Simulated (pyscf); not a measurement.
**Hydrogen abstraction: `[NH3]` + `[Cl]` [doublet] → `[NH2]` [doublet] + `[ClH]`**

Gas phase, doublet surface, charge 0. Bonds broken: N1–H2. Bonds formed: H2–Cl5. Structures and frequencies: ωB97X-D3(BJ)/def2-SVP in PySCF. MP2 and CC: frozen core, UHF for open shells. ΔMP2 is the change of the MP2 total energy from the triple- to the quadruple-zeta basis.

Transition state (Å):

```xyz
5

N     -0.0247     0.8522     0.0229
H      0.6054     0.3937    -1.1485
H      0.5488     0.5598     0.8272
H     -0.9136     0.3419     0.1258
Cl     1.1200    -0.6840    -1.8871
```

One imaginary mode, 591i cm⁻¹; descent along it reached the two sides named, in the forms told below.

```csv
bond,change,reactant side (Å),saddle,product side
N1–H2,breaks,1.014,1.407,1.891
H2–Cl5,forms,2.504,1.404,1.308
```

Electronic energies relative to the separated reactants (kcal/mol):

| level | barrier | reaction energy | reverse barrier |
|---|---|---|---|
| ωB97X-D3(BJ)/def2-TZVP | 4.3 | +8.0 | -3.6 |
| PBE/def2-TZVP | -4.1 | +7.0 | -11.1 |
| r²SCAN/def2-TZVP | -3.6 | +4.8 | -8.4 |
| B3LYP-D3(BJ)/def2-TZVP | 1.3 | +8.1 | -6.8 |
| PBE0-D3(BJ)/def2-TZVP | 0.0 | +7.1 | -7.1 |
| M06-2X/def2-TZVP | 5.4 | +9.4 | -4.0 |
| ωB97M-D3(BJ)/def2-TZVP | 4.9 | +8.2 | -3.3 |
| HF/def2-TZVP | 14.9 | +6.4 | 8.5 |
| MP2/def2-QZVPP | 8.3 | +9.9 | -1.6 |
| CCSD/def2-TZVPP | 9.6 | +8.6 | 1.0 |
| CCSD(T)/def2-TZVPP | 7.7 | +8.5 | -0.7 |
| CCSD(T)/def2-TZVPP + ΔMP2(QZVPP) | 7.2 | +8.4 | -1.2 |

With CCSD(T)/def2-TZVPP + ΔMP2(QZVPP) energies and thermal terms (ideal gas, 1 atm, RRHO with modes under 100 cm⁻¹ raised to 100, one conformer, R ln 2 for rigid chiral ones), in kcal/mol:

```
T (K)  ΔH‡   ΔG‡    ΔH    ΔG
-----  ---  ----  ----  ----
298    2.3   8.7  +3.7  +1.6
600    2.4  15.3  +4.0  -0.7
900    2.6  21.7  +4.0  -3.1
1200   2.8  28.0  +3.8  -5.5
```

On the reactant side the descent ends in a bound adduct, 10.5 kcal/mol under the separated species and 14.9 kcal/mol under the saddle at ωB97X-D3(BJ)/def2-TZVP. On the product side the descent ends in a complex, 6.9 kcal/mol under the separated species and 3.3 kcal/mol under the saddle at ωB97X-D3(BJ)/def2-TZVP. At PBE, r²SCAN the saddle lies under the separated reactants, which points to a path from their complex (located at ωB97X-D3(BJ) alone). At ωB97X-D3(BJ), B3LYP-D3(BJ), PBE0-D3(BJ), M06-2X, ωB97M-D3(BJ), MP2, CCSD(T), CCSD(T) the saddle lies under the separated products, which points to a path from their complex (located at ωB97X-D3(BJ) alone), and parting the products costs more than the saddle. At PBE, r²SCAN this geometry lies under the product side: in single points on another level's saddle the reverse barrier vanishes, and the forward threshold there is about the reaction energy. One saddle was located; it need not be the lowest between these sides. The angle at the transferred H is 148°. The CCSD(T) − MP2 part came from the unnamed code, without density fitting, on the same reference. Left out: orbital degeneracy and the spin-orbit lowering of Cl.
